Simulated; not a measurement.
**CAM-B3LYP/STO-3G run of P2 (diphosphorus)**

What is the vertical electron affinity of P2 (diphosphorus) at CAM-B3LYP/STO-3G? 

The results are computed with an electronic-structure code.

36 further runs of the same task are left out: 13 that didn't finish, 23 set aside as unsound or not needed.

### Step 1. The system as given

The species is P2 (2 atoms), meant as a singlet with charge 0. As SMILES, `P#P`. The bond length is the measured one.

Bond lengths: P1–P2 1.893 Å.

### Step 2. The energy at CAM-B3LYP/STO-3G

in.yaml reads:

```yaml
crystal:
  periodic: [false, false, false]
  atoms:
    - symbol: P
      position_ang: [0.000000, 0.000000, 0.000000]
    - symbol: P
      position_ang: [0.000000, 0.000000, 1.893400]
basis:
  gaussian: {orbitals: STO-3G}
hamiltonian: {xc: {name: CAM-B3LYP}}
accuracy: high
```

Launch:

```console
$ dft run in.yaml --threads 1 --pin off --max-ram 2610MiB --events-out events.jsonl --progress --plain --runs-dir runs
```

The log of the run:

```text
Warning: RAYON_NUM_THREADS=1 ignored (pool sized by the plan → 1); use --threads N
Functional definition: CAM-B3LYP
  name "CAM-B3LYP"
  parameter alpha = 0.19
  parameter beta = 0.46
  parameter omega = 0.33/bohr
  parameter ac = 0.81
  exchange = (1 - alpha - beta)*b88_x + beta*b88_x_sr(omega) + alpha*exact_x + beta*exact_x_lr(omega)
  correlation = (1 - ac)*vwn5_c + ac*lyp_c
299 factors; integrals over basis functions are off by at most 6.0e-9 eV
112 factors; integrals over basis functions are off by at most 1.8e-9 eV
mean field evaluation 1: about -18364.4465 eV, gradient 2.5e0 eV
mean field evaluation 2: about -18364.4758 eV, gradient 1.4e-1 eV
mean field evaluation 4: about -18364.4575 eV, gradient 2.2e-1 eV
mean field evaluation 8: about -18364.4578 eV, gradient 1.3e-4 eV
mean field -18364.45777509 eV, -674.8813753580 hartree, gradient 1.0e-9 eV, S^2 0.000000; 0 other end points of the search recorded, 0 dependent functions left out
reference -18364.45778510 eV, -674.8813757257 hartree; 15, 15 occupied and 3, 3 virtual orbitals, 299 factors
Total energy: -18364.45778510 eV, -674.8813757257 hartree
```

Run time: 0.61 s. Hardware: 1 thread of Arm Neoverse V2, shared host.

### Step 3. The doublet anion

in.yaml reads:

```yaml
crystal:
  periodic: [false, false, false]
  atoms:
    - {symbol: P, position_ang: [0.000000, 0.000000, 0.000000]}
    - {symbol: P, position_ang: [0.000000, 0.000000, 1.893400]}
basis:
  gaussian:
    orbitals: STO-3G
hamiltonian:
  xc: {name: CAM-B3LYP}
magnetization:
  spin_polarized: true
  initial_magnetization: 1
total_charge: -1
accuracy: high
```

Launch:

```console
$ dft run in.yaml --threads 1 --pin off --max-ram 2610MiB --events-out events.jsonl --progress --plain --runs-dir runs
```

The log of the run:

```text
Warning: RAYON_NUM_THREADS=1 ignored (pool sized by the plan → 1); use --threads N
Functional definition: CAM-B3LYP
  name "CAM-B3LYP"
  parameter alpha = 0.19
  parameter beta = 0.46
  parameter omega = 0.33/bohr
  parameter ac = 0.81
  exchange = (1 - alpha - beta)*b88_x + beta*b88_x_sr(omega) + alpha*exact_x + beta*exact_x_lr(omega)
  correlation = (1 - ac)*vwn5_c + ac*lyp_c
299 factors; integrals over basis functions are off by at most 6.0e-9 eV
112 factors; integrals over basis functions are off by at most 1.8e-9 eV
mean field evaluation 1: about -18358.5773 eV, gradient 2.2e0 eV
mean field evaluation 2: about -18358.6248 eV, gradient 1.5e-1 eV
mean field evaluation 4: about -18358.6178 eV, gradient 1.9e-1 eV
mean field evaluation 8: about -18358.6182 eV, gradient 2.2e-4 eV
mean field evaluation 16: about -18358.4110 eV, gradient 1.3e0 eV
mean field -18358.61816325 eV, -674.6667735813 hartree, gradient 4.8e-10 eV, S^2 0.750223; 1 other end points of the search recorded, 0 dependent functions left out
reference -18358.61817375 eV, -674.6667739669 hartree; 16, 15 occupied and 2, 3 virtual orbitals, 299 factors
Total energy: -18358.61817375 eV, -674.6667739669 hartree
```

It took 1.3 s on 1 thread of Arm Neoverse V2, shared host; peak memory 0.11 GiB.

### Step 4. What came out

Level: CAM-B3LYP/STO-3G.

| quantity | value |
| --- | --- |
| singlet P2: total energy | -674.88138 Eh |
| doublet anion: total energy | -674.66677 Eh |
| doublet anion: ⟨S²⟩ | 0.750 |
| vertical electron affinity (to the doublet anion) | -5.840 eV |

**Reading.** The anion lies 5.84 eV (135 kcal/mol) above the neutral: the electron isn't bound at this level, and such a value depends on the basis. Without diffuse functions anions come out too high. In a minimal basis such a difference can be off by several eV, whatever the method.
